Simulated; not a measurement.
Job for the program: R-B3LYP/def2-TZVPPD on CHN (SMILES C#N) with ghost functions, monomers drawn apart or pushed together. Files ending in .json are basis or fitting sets from the Basis Set Exchange.

Input:
```yaml
crystal:
  periodic: [false, false, false]
  atoms:
    - {symbol: C, position_ang: [-0.15434810, 0.83562089, 4.42220427]}
    - {symbol: N, position_ang: [-0.32672647, 1.13006079, 5.51676069]}
    - {symbol: H, position_ang: [0.00603243, 0.56110125, 3.40065437]}
basis:
  gaussian:
    orbitals: def2-TZVPPD.json
    ghost_atoms:
      - {symbol: C, position_ang: [0.49743472, -0.31961376, 0.05101062]}
      - {symbol: O, position_ang: [0.64720353, -0.59820713, -1.02636477]}
hamiltonian:
  xc: {name: B3LYP}
scf: {lower_state_search: off}
```

Output:

```
WARN dft: RAYON_NUM_THREADS=1 ignored (pool sized by the plan → 1); use --threads N
Functional definition: B3LYP
these checks for a lower state are left out or cut short: stability, starts, cluster_reference, orbital_swaps, neighbouring_geometries, increment
integrals: 0.05 GiB planned
750 factors; their error is unknown
mean field: 0.48 GiB planned
mean field evaluation 1: about -2539.4388 eV, gradient 4.4e1 eV
mean field evaluation 2: about -2531.2014 eV, gradient 7.2e1 eV
mean field evaluation 4: about -2543.2971 eV, gradient 2.2e0 eV
mean field evaluation 8: about -2543.3110 eV, gradient 2.6e-2 eV
mean field -2543.31100676 eV, -93.4649555803 hartree, gradient 2.9e-6 eV, S^2 0.000000; 0 other end points of the search recorded, 0 dependent functions left out
reference -2543.31118514 eV, -93.4649621358 hartree; 7, 7 occupied and 161, 161 virtual orbitals, 750 factors
Total energy: -2543.31118514 eV, -93.4649621358 hartree
Checks for a lower state left out: stability, starts, cluster_reference, orbital_swaps, neighbouring_geometries, increment
```

The calculation finished and met its thresholds.

Cost: about 1.4 core-seconds (a rough figure).
